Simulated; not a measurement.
Breaking the B1–H2 bond in BH (multiplicity 1 held). Energies count from the point at 1.233 Å.


Restricted levels (R-, RO-) in cc, def2 and unpolarised 6-31G sets keep to the state of the molecule at rest. U- levels take the lowest unrestricted solution at each point, which mixes spins at long bonds. Active spaces are followed from rest. Full CI gives the lowest state of the spin. Curves can end on different states.

Frozen-core correlation.

Run with an electronic-structure code (Gaussian orbitals). Each number belongs to the level named beside it.

Energies in kJ/mol.

```
R (Å)  U-HF/cc-pVTZ  R-CCSD(T)/cc-pVTZ  FIC-NEVPT4(SD) on CASSCF(4,5)/cc-pVTZ  FCI/cc-pVTZ
-----  ------------  -----------------  -------------------------------------  -----------
0.986            80                 89                                     89           89
1.110            13                 18                                     18           18
1.233             0                  0                                      0            0
1.356            17                 11                                     11           11
1.480            50                 36                                     36           36
1.665           111                 86                                     85           85
1.850           176                137                                    136          136
2.158           238                213                                    211          212
2.466           260                269                                    267          269
2.836           270                308                                    309          311
3.329           273                320                                    333          337
3.946           274                304                                    341          346
4.932           274                281                                    343          348
```

Doubts at one or more of the structures used: a spin-contaminated determinant (U-HF/cc-pVTZ); a restricted determinant that unrestricted orbitals would lower (R-CCSD(T)/cc-pVTZ); T1 above 0.05 (R-CCSD(T)/cc-pVTZ); other coupled-cluster roots lie near (R-CCSD(T)/cc-pVTZ).

The program is a first-principles code.
